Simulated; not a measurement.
Job for the program: R-revPBE/def2-TZVPP on C3H4 (SMILES C#CC).

Input:
```yaml
crystal:
  periodic: [false, false, false]
  atoms:
    - {symbol: C, position_ang: [1.69719703, -0.13370410, 0.01372965]}
    - {symbol: C, position_ang: [0.50184211, -0.03938958, -0.01849099]}
    - {symbol: C, position_ang: [-0.94726359, 0.07471946, -0.05720918]}
    - {symbol: H, position_ang: [2.75541266, -0.21746019, 0.04241628]}
    - {symbol: H, position_ang: [-1.40110874, -0.43373306, 0.79580897]}
    - {symbol: H, position_ang: [-1.34927863, -0.37184145, -0.96885922]}
    - {symbol: H, position_ang: [-1.25680085, 1.12140890, -0.02958680]}
basis:
  gaussian:
    orbitals: def2-TZVPP
hamiltonian:
  xc: {name: revPBE}
scf: {lower_state_search: off}
```

Output:

```
WARN dft: RAYON_NUM_THREADS=1 ignored (pool sized by the plan → 1); use --threads N
Functional definition: revPBE
these checks for a lower state are left out or cut short: stability, starts, cluster_reference, orbital_swaps, neighbouring_geometries, increment
integrals: 0.04 GiB planned
776 factors; their error is unknown
mean field: 0.41 GiB planned
mean field evaluation 1: about -3165.2519 eV, gradient 6.2e1 eV
mean field evaluation 2: about -3156.5346 eV, gradient 8.2e1 eV
mean field evaluation 4: about -3174.2709 eV, gradient 1.3e1 eV
mean field evaluation 8: about -3174.6558 eV, gradient 4.9e-1 eV
mean field evaluation 16: about -3174.6561 eV, gradient 2.8e-6 eV
mean field -3174.65608440 eV, -116.6664592427 hartree, gradient 2.8e-6 eV, S^2 0.000000; 0 other end points of the search recorded, 0 dependent functions left out
reference -3174.65612832 eV, -116.6664608564 hartree; 11, 11 occupied and 138, 138 virtual orbitals, 776 factors
Total energy: -3174.65612832 eV, -116.6664608564 hartree
Checks for a lower state left out: stability, starts, cluster_reference, orbital_swaps, neighbouring_geometries, increment
```

Self-consistency was reached.

Cost: about 0.6 core-seconds (a rough figure).
